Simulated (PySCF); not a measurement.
**C₄H₆, SMILES `CC1C=C1` (charge 0, multiplicity 1)**

Method: B3LYP-D3(BJ)/def2-TZVP (PySCF 2.14.0).

| Quantity | Result |
|---|---|
| HOMO | -7.01 eV |
| dipole moment | 0.36 D |
| LUMO | -0.13 eV |
| HOMO–LUMO gap | 6.88 eV |
| total energy | -156.0095 Ha |
| cost | very roughly 30 core-seconds |

Bond lengths (Å): C1–C2 1.515, C1–H5 1.092, C1–H6 1.094, C1–H7 1.094, C2–C3 1.504, C2–C4 1.504, C2–H8 1.092, C3–C4 1.289, C3–H9 1.076, C4–H10 1.076. Angles (°): C2–C1–H5 110.8, C2–C1–H6 111.2, C2–C1–H7 111.2, H5–C1–H6 108.1, H5–C1–H7 108.1, H6–C1–H7 107.5, C1–C2–C3 122.0, C1–C2–C4 122.0, C1–C2–H8 113.2, C3–C2–C4 50.8, C3–C2–H8 117.7, C4–C2–H8 117.7, C2–C3–C4 64.6, C2–C3–H9 146.1, C4–C3–H9 149.3, C2–C4–C3 64.6, C2–C4–H10 146.1, C3–C4–H10 149.3.
Charge 0, spin multiplicity 1.
